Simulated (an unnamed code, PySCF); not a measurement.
Molecule: CH2NS, net charge 0, doublet state. It need not be the lowest isomer of its formula. SMILES: N[C]=S
Structure (B3LYP-D3(BJ)/def2-TZVP (unnamed code) minimum search):
```xyz
5

C      0.0343    -0.5792    -0.1118
N     -1.1545    -1.1053     0.0715
S      0.6961     0.8659    -0.0074
H     -1.3063    -2.0909    -0.0695
H     -1.9562    -0.5513     0.3579
```
Charge 0, spin multiplicity 2.


Quantity: enthalpy of formation at 298 K (from the atomisation energy, B3LYP-D3(BJ)/def2-TZVP harmonic zero-point and thermal terms from PySCF, and the atoms' enthalpies of formation in the G2/97 table; no spin-orbit terms, and no core term in the frozen-core levels), in kJ/mol. Valence correlation only, unless marked. UHF or UKS for open shells. No spin-orbit coupling. Non-relativistic. The coupled-cluster limit lacks core correlation, which all-electron functionals hold. CBS marks a two-point X^-3 extrapolation of the correlation energy; Hartree-Fock from the larger set. [CCSD(T)-MP2]/basis is that difference in the basis named.

```
level                   program  enthalpy of formation at 298 K (kJ/mol)
----------------  -------------  ---------------------------------------
HF-D4/def2-TZVPD  PySCF + dftd4                                    841.1
```

Question: Estimate the value at RI-MP2/CBS(aug-cc-pV(T+d)Z,aug-cc-pV(Q+d)Z)+[CCSD(T)-MP2]/aug-cc-pV(T+d)Z as computed with the unnamed code.

Answer: 228.2 kJ/mol
